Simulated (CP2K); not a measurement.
# PM3 run of C3H4F2 (SMILES C/C(F)=C/F), part 2 of 2

CP2K 2026.2. Earlier steps stand in the parts before.

**3. The triplet, same level**

job.inp reads:

```
&GLOBAL
    PROJECT_NAME job
    RUN_TYPE ENERGY
    PRINT_LEVEL MEDIUM
&END GLOBAL

&FORCE_EVAL
    METHOD QS
    &DFT
        MULTIPLICITY 3
        LSD T
        &QS
            METHOD PM3
            EPS_DEFAULT 1.0E-10
            &SE
                &COULOMB
                    CUTOFF [angstrom] 50
                    RC_RANGE [angstrom] 0
                &END COULOMB
                &EXCHANGE
                    CUTOFF [angstrom] 50
                    RC_RANGE [angstrom] 0
                &END EXCHANGE
            &END SE
        &END QS
        &POISSON
            PERIODIC NONE
            POISSON_SOLVER ANALYTIC
        &END POISSON
        &SCF
            SCF_GUESS ATOMIC
            EPS_SCF 1.0E-07
            MAX_SCF 40
            &OT
                MINIMIZER CG
                PRECONDITIONER FULL_SINGLE_INVERSE
            &END OT
            &OUTER_SCF
                EPS_SCF 1.0E-07
                MAX_SCF 10
            &END OUTER_SCF
        &END SCF
        &PRINT
            &MOMENTS
                PERIODIC F
                REFERENCE COM
                MAX_MOMENT 1
            &END MOMENTS
            &MO_CUBES
                NLUMO 3
                NHOMO -1
                WRITE_CUBE F
            &END MO_CUBES
            &HIRSHFELD OFF
            &END HIRSHFELD
        &END PRINT
    &END DFT
    &SUBSYS
        &CELL
            ABC 11.3 10.5 10.8
            PERIODIC NONE
        &END CELL
        &COORD
            C      6.675150     4.746550     6.156000
            C      6.027950     5.587050     5.127200
            F      6.882850     6.247150     4.335100
            C      4.724250     5.725450     4.944100
            F      4.218550     6.506550     3.989000
            H      7.314850     3.993450     5.687900
            H      7.301750     5.357950     6.811000
            H      5.925850     4.239250     6.763600
            H      3.985150     5.219650     5.549900
        &END COORD
    &END SUBSYS
&END FORCE_EVAL
```

Command:

```
$ OMP_NUM_THREADS=1 cp2k.psmp job.inp > job.out
```

Standard output:

```text
CP2K| version string:                                       CP2K version 2026.2
 CP2K| Input file name                                                   job.inp

 GLOBAL| Basis set file name                                           BASIS_SET
 GLOBAL| Potential file name                                           POTENTIAL
 GLOBAL| Coordinate file name                                      __STD_INPUT__
 GLOBAL| Method name                                                        CP2K
 GLOBAL| Project name                                                        job
 GLOBAL| Run type                                                         ENERGY
 GLOBAL| FFT library                                                       FFTW3
 GLOBAL| Diagonalization library                                       ScaLAPACK
 GLOBAL| Global print level                                               MEDIUM
 GLOBAL| Total number of message passing processes                             1
 GLOBAL| Number of threads for this process                                    1
 GLOBAL| CPU model name                                                  UNKNOWN

 CELL| Volume [angstrom^3]:                                          1281.420000
 CELL| Vector a [angstrom]:      11.300     0.000     0.000   |a| =    11.300000
 CELL| Vector b [angstrom]:       0.000    10.500     0.000   |b| =    10.500000
 CELL| Vector c [angstrom]:       0.000     0.000    10.800   |c| =    10.800000
 CELL| Angle (b,c), alpha [degree]:                                    90.000000
 CELL| Angle (a,c), beta  [degree]:                                    90.000000
 CELL| Angle (a,b), gamma [degree]:                                    90.000000
 CELL| Numerically orthorhombic:                                             YES
 CELL| Periodicity                                                          NONE

 GENERATE|  Preliminary Number of Bonds generated:                             0
 GENERATE|  Achieved consistency in connectivity generation.

                                   2008 - 2015

 SEMIEMPIRICAL|                             Coulomb Integral cutoff/taper values
 SEMIEMPIRICAL| Cutoff [a.u.]                                             94.486
 SEMIEMPIRICAL| Taper  [a.u.]                                             94.486
 SEMIEMPIRICAL| Range  [a.u.]                                              0.000

 SEMIEMPIRICAL|                            Exchange Integral cutoff/taper values
 SEMIEMPIRICAL| Cutoff [a.u.]                                             94.486
 SEMIEMPIRICAL| Taper  [a.u.]                                             94.486
 SEMIEMPIRICAL| Range  [a.u.]                                              0.000

 ATOMIC KIND INFORMATION

  1. Atomic kind: C                                     Number of atoms:       3

     Orbital Basis Set                                             Carbon_STO-6G

       Number of orbital shell sets:                                           2
       Number of orbital shells:                                               2
       Number of primitive Cartesian functions:                               12
       Number of Cartesian basis functions:                                    4
       Number of spherical basis functions:                                    4
       Norm type:                                                              2

     AE Potential information for                                         Carbon
       Gaussian exponent of the core charge distribution:               3.373250
       Electronic configuration (s p d ...):                       2   2   0   0

  2. Atomic kind: F                                     Number of atoms:       2

     Orbital Basis Set                                           Fluorine_STO-6G

       Number of orbital shell sets:                                           2
       Number of orbital shells:                                               2
       Number of primitive Cartesian functions:                               12
       Number of Cartesian basis functions:                                    4
       Number of spherical basis functions:                                    4
       Norm type:                                                              2

     AE Potential information for                                       Fluorine
       Gaussian exponent of the core charge distribution:               3.858025
       Electronic configuration (s p d ...):                       2   5   0   0

  3. Atomic kind: H                                     Number of atoms:       4

     Orbital Basis Set                                           Hydrogen_STO-6G

       Number of orbital shell sets:                                           1
       Number of orbital shells:                                               1
       Number of primitive Cartesian functions:                                6
       Number of Cartesian basis functions:                                    1
       Number of spherical basis functions:                                    1
       Norm type:                                                              2

     AE Potential information for                                       Hydrogen
       Gaussian exponent of the core charge distribution:              12.500000
       Electronic configuration (s p d ...):                       1   0   0   0

 MOLECULE KIND INFORMATION

 All atoms are their own molecule, skipping detailed information

 TOTAL NUMBERS AND MAXIMUM NUMBERS

  Total number of            - Atomic kinds:                                   3
                             - Atoms:                                          9
                             - Shell sets:                                    14
                             - Shells:                                        14
                             - Primitive Cartesian functions:                 84
                             - Cartesian basis functions:                     24
                             - Spherical basis functions:                     24

  Maximum angular momentum of the orbital basis functions:                     1

 MODULE QUICKSTEP: ATOMIC COORDINATES IN ANGSTROM

   Atom Kind Element         X             Y             Z       Z(eff)     Mass
      1    1 C     6      6.675150      4.746550      6.156000   4.0000  12.0107
      2    1 C     6      6.027950      5.587050      5.127200   4.0000  12.0107
      3    2 F     9      6.882850      6.247150      4.335100   7.0000  18.9984
      4    1 C     6      4.724250      5.725450      4.944100   4.0000  12.0107
      5    2 F     9      4.218550      6.506550      3.989000   7.0000  18.9984
      6    3 H     1      7.314850      3.993450      5.687900   1.0000   1.0079
      7    3 H     1      7.301750      5.357950      6.811000   1.0000   1.0079
      8    3 H     1      5.925850      4.239250      6.763600   1.0000   1.0079
      9    3 H     1      3.985150      5.219650      5.549900   1.0000   1.0079

 SCF PARAMETERS         Density guess:                                    ATOMIC
                        --------------------------------------------------------
                        max_scf:                                              40
                        max_scf_history:                                       0
                        max_diis:                                              4
                        --------------------------------------------------------
                        eps_scf:                                        1.00E-07
                        eps_scf_history:                                0.00E+00
                        eps_diis:                                       0.00E+00
                        eps_eigval:                                     1.00E-05
                        --------------------------------------------------------
                        level_shift [a.u.]:                             0.000000
                        --------------------------------------------------------
                        Outer loop SCF in use
                        No variables optimised in outer loop
                        eps_scf                                         1.00E-07
                        max_scf                                               10
                        No outer loop optimization
                        step_size                                       5.00E-01

 PW_GRID| Information for grid number                                          1
 PW_GRID| Cutoff [a.u.]                                                      1.0
 PW_GRID| spherical cutoff:                                                   NO
 PW_GRID|   Bounds   1             -4       4                Points:           9
 PW_GRID|   Bounds   2             -4       4                Points:           9
 PW_GRID|   Bounds   3             -4       4                Points:           9
 PW_GRID| Volume element (a.u.^3)   11.86         Volume (a.u.^3)      8647.4509
 PW_GRID| Grid span                                                    FULLSPACE

 POISSON| Solver                                                        ANALYTIC
 POISSON| Periodicity                                                       NONE

 Extrapolation method: initial_guess

 Spin 1

 Number of electrons:                                                         16
 Number of occupied orbitals:                                                 16
 Number of molecular orbitals:                                                16

 Spin 2

 Number of electrons:                                                         14
 Number of occupied orbitals:                                                 14
 Number of molecular orbitals:                                                14

 Number of orbital functions:                                                 24
 Number of independent orbital functions:                                     24

 SCF WAVEFUNCTION OPTIMIZATION

  ----------------------------------- OT ---------------------------------------
  Minimizer      : CG                  : conjugate gradient
  Preconditioner : FULL_SINGLE_INVERSE : inversion of
                                         H + eS - 2*(Sc)(c^T*H*c+const)(Sc)^T
  Precond_solver : DEFAULT
  Line search    : 2PNT                : 2 energies, one gradient
  stepsize       :    0.08000000                  energy_gap     :    0.08000000
  eps_taylor     :   0.10000E-15                  max_taylor     :             4
  ----------------------------------- OT ---------------------------------------

  Step     Update method      Time    Convergence         Total energy    Change
  ------------------------------------------------------------------------------
     1 OT CG       0.80E-01    0.0     0.13999956       -42.6984818991 -4.27E+01
     - OT LS       0.32E+00    0.0                      -43.7713046491
     2 OT CG       0.32E+00    0.0     0.14203651       -44.2837893684 -1.59E+00
     - OT LS       0.13E+00    0.0                      -43.7541028257
     3 OT CG       0.13E+00    0.0     0.12816690       -44.7163031209 -4.33E-01
     - OT LS       0.49E+00    0.0                      -46.0233338200
[... 71 lines of this table left out ...]
     - OT LS       0.22E+00    0.0                      -47.5880187184
    40 OT CG       0.22E+00    0.0     0.00347988       -47.5885890873 -1.05E-03

  Leaving inner SCF loop after reaching    40 steps.

  Core-core repulsion energy [eV]:                           2175.22018243510593
  Core Hamiltonian energy [eV]:                             -2147.71344012669988
  Two-electron integral energy [eV]:                        -2644.91621430705118
  Electronic energy [eV]:                                   -3470.17154728022570

  Total energy [eV]:                                        -1294.95136484511954

  Atomic reference energy [eV]:                              1293.92456780766656
  Heat of formation [kcal/mol]:                               -23.67850407188093

  outer SCF iter =    1 RMS gradient =   0.35E-02 energy =        -47.5885890873

  ----------------------------------- OT ---------------------------------------
  Minimizer      : CG                  : conjugate gradient
  Preconditioner : FULL_SINGLE_INVERSE : inversion of
                                         H + eS - 2*(Sc)(c^T*H*c+const)(Sc)^T
  Precond_solver : DEFAULT
  Line search    : 2PNT                : 2 energies, one gradient
  stepsize       :    0.08000000                  energy_gap     :    0.08000000
  eps_taylor     :   0.10000E-15                  max_taylor     :             4
  ----------------------------------- OT ---------------------------------------

  Step     Update method      Time    Convergence         Total energy    Change
  ------------------------------------------------------------------------------
     1 OT CG       0.80E-01    0.0     0.00600944       -47.5896187728 -1.03E-03
     - OT LS       0.32E+00    0.0                      -47.5915503420
     2 OT CG       0.32E+00    0.0     0.00295054       -47.5955581444 -5.94E-03
     - OT LS       0.79E+00    0.0                      -47.5971592050
     3 OT CG       0.79E+00    0.0     0.00142096       -47.5980412820 -2.48E-03
     - OT LS       0.51E+00    0.0                      -47.5982953071
[... 33 lines of this table left out ...]
     - OT LS       0.63E+00    0.0                      -47.5987322700
    21 OT CG       0.63E+00    0.0     0.00000010       -47.5987322700 -5.70E-12

  *** SCF run converged in    21 steps ***

  Core-core repulsion energy [eV]:                           2175.22018243510593
  Core Hamiltonian energy [eV]:                             -2147.30620804623231
  Two-electron integral energy [eV]:                        -2646.28269854492419
  Electronic energy [eV]:                                   -3470.44755731869463

  Total energy [eV]:                                        -1295.22737488358848

  Atomic reference energy [eV]:                              1293.92456780766656
  Heat of formation [kcal/mol]:                               -30.04344727037081

  outer SCF iter =    2 RMS gradient =   0.95E-07 energy =        -47.5987322700
  outer SCF loop converged in   2 iterations or  120 steps

 POPULATION ANALYSIS

 # Atom  Element  Kind  Atomic population (alpha,beta)   Net charge  Spin moment
      1     C        1           1.968922     2.089127    -0.058049    -0.120205
      2     C        1           2.530211     1.539330    -0.069541     0.990881
      4     C        1           2.543305     1.503589    -0.046894     1.039717
      3     F        2           3.550891     3.521550    -0.072442     0.029341
      5     F        2           3.551130     3.513411    -0.064541     0.037719
      6     H        3           0.491509     0.443451     0.065041     0.048058
      7     H        3           0.491509     0.443446     0.065045     0.048064
      8     H        3           0.477093     0.469703     0.053204     0.007390
      9     H        3           0.395429     0.476393     0.128178    -0.080964
 # Total charge and spin        16.000000    14.000000    -0.000000

 SE_DIPOLE| Dipole type                                             non-periodic
 SE_DIPOLE| Moment [a.u.]           0.05956173       0.62342396      -0.75666379
 SE_DIPOLE| Moment [Debye]          0.15139081       1.58458551      -1.92324734
 SE_DIPOLE| Derivative [a.u.]       0.00000000       0.00000000       0.00000000

 *** WARNING in qs_scf_post_se.F:140 :: Printing of MO cube files not ***
 *** implemented for Semi-Empirical method.                           ***

 ENERGY| Total FORCE_EVAL ( QS ) energy [hartree]            -47.598732269969325

 MEMORY| Estimated peak process memory [MiB]                                 139

 -------------------------------------------------------------------------------
 ----                             MULTIGRID INFO                            ----
 -------------------------------------------------------------------------------
 total grid count     :           930              cutoff [a.u.]            1.00

 -------------------------------------------------------------------------------
 -                                                                             -
 -                                T I M I N G                                  -
 -                                                                             -
 -------------------------------------------------------------------------------
 SUBROUTINE                       CALLS  ASD         SELF TIME        TOTAL TIME
                                MAXIMUM       AVERAGE  MAXIMUM  AVERAGE  MAXIMUM
 CP2K                                 1  1.0    0.002    0.002    0.960    0.960
 qs_energies                          1  2.0    0.000    0.000    0.954    0.954
 scf_env_do_scf                       1  3.0    0.000    0.000    0.952    0.952
 scf_env_do_scf_inner_loop          120  4.0    0.005    0.005    0.935    0.935
 qs_scf_new_mos                     120  5.0    0.000    0.000    0.849    0.849
 qs_scf_loop_do_ot                  120  6.0    0.000    0.000    0.849    0.849
 ot_scf_mini                        120  7.0    0.001    0.001    0.794    0.794
 dbcsr_multiply_generic            3584 10.0    0.046    0.046    0.724    0.724
 ot_mini                            120  8.0    0.000    0.000    0.417    0.417
 qs_ot_get_derivative               122  9.0    0.000    0.000    0.379    0.379
 make_m2s                          7168 11.0    0.023    0.023    0.312    0.312
 qs_ot_get_p                        244  8.0    0.001    0.001    0.277    0.277
 multiply_cannon                   3584 11.0    0.117    0.117    0.194    0.194
 make_images                       7168 12.0    0.059    0.059    0.166    0.166
 qs_ot_get_derivative_diag           78 10.0    0.001    0.001    0.164    0.164
 -------------------------------------------------------------------------------

 -------------------------------------------------------------------------------
```

It took 1.1 s on 1 thread of Arm Neoverse V2, shared host.

**4. Summary of results**

What follows sums up all 2 parts.

Level: PM3.

```
                                        quantity           value
                           singlet: total energy    -47.68128 Eh
                          singlet: dipole moment          2.63 D
                            singlet: HOMO energy       -10.32 eV
                            singlet: LUMO energy         0.32 eV
                          singlet: HOMO–LUMO gap        10.64 eV
                      singlet: heat of formation  -81.8 kcal/mol
                           triplet: total energy    -47.59873 Eh
                          triplet: dipole moment          2.50 D
                      triplet: heat of formation  -30.0 kcal/mol
vertical energy of the triplet above the singlet        2.246 eV
```

In words: At this shape the triplet lies 2.25 eV (52 kcal/mol) above the singlet.
